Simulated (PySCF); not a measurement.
Saddle point of CH3FOS2, closed shell (CH₂OS₂ ([OH][C]([S])[SH]) + HF → CH₂OS₂ ([O][C]([SH])[SH]) + HF; bonds formed: H1–F7, S5–H6; bonds broken: H1–O2, H6–F7), PBE0-D4/def2-TZVP structure:

```json
{"atom": "H1", "x (Å)": "-1.1067", "y (Å)": "-0.7542", "z (Å)": "0.3630"}
{"atom": "O2", "x (Å)": "-0.2054", "y (Å)": "-0.2383", "z (Å)": "0.8794"}
{"atom": "C3", "x (Å)": "0.4890", "y (Å)": "0.3159", "z (Å)": "-0.0164"}
{"atom": "S4", "x (Å)": "1.9231", "y (Å)": "1.1798", "z (Å)": "0.4410"}
{"atom": "S5", "x (Å)": "0.1104", "y (Å)": "0.2745", "z (Å)": "-1.6754"}
{"atom": "H6", "x (Å)": "-1.1241", "y (Å)": "-0.5659", "z (Å)": "-1.2861"}
{"atom": "F7", "x (Å)": "-1.8679", "y (Å)": "-1.1435", "z (Å)": "-0.4613"}
{"atom": "H8", "x (Å)": "1.7817", "y (Å)": "0.9320", "z (Å)": "1.7556"}
```

Energies are electronic, without zero-point energy. Barriers and step energies count from the start structure reached by relaxing down the imaginary mode; all methods use the PBE0-D4 structures, on which another method's saddle can fall below an end. Program: PySCF 2.14 with density fitting (its default auxiliary sets; JK sets also for MP2 and CCSD(T)). Basis: def2-TZVPP, with def2-QZVPP for the basis limit. Cores are frozen in the correlated methods. B3LYP uses VWN-RPA correlation. Extrapolation: Hartree–Fock as exp(−7.88 √X), correlation as X^−2.97.

| method | barrier (kJ/mol) | step energy (kJ/mol) |
| --- | --- | --- |
| SPW92 | ? | 7.4 |
| PBE-D4 | 19.1 | -7.7 |
| r2SCAN-D4 | ? | -8.9 |
| PBE0-D4 | 32.7 | -6.8 |
| B3LYP-D4 | 36.3 | -12.9 |
| BHLYP-D4 | 51.7 | -13.4 |
| wB97M-V | 42.8 | -9.4 |
| HF | ? | -24.9 |
| MP2 | 41.0 | -10.0 |
| CCSD | 52.3 | -16.1 |
| CCSD(T) | 45.0 | -13.7 |

(1) Fill in the withheld barriers. (To be estimated.)

T1 diagnostic: at most 0.017.

## Answers

(1) Computed: HF 82.7; r2SCAN-D4 24.1; SPW92 1.3 kJ/mol. Each is the energy of the saddle less that of the start structure, by the same method.

For comparison, the barrier by CCSD(T) at an estimated basis limit (MP2 extrapolated from triple and quadruple zeta, plus CCSD(T) − MP2 in triple zeta) is 46.8 kJ/mol.

Labels in which every atom is bracketed show which atoms are joined, not bond orders.

For scale, one of the runs: CCSD(T)/def2-TZVPP, 219 basis functions, launched by `OMP_NUM_THREADS=4 python run.py`. Time: 18 min of wall clock on 4 CPU threads of an Intel Xeon; the host was shared. Peak host memory: 4 GiB.
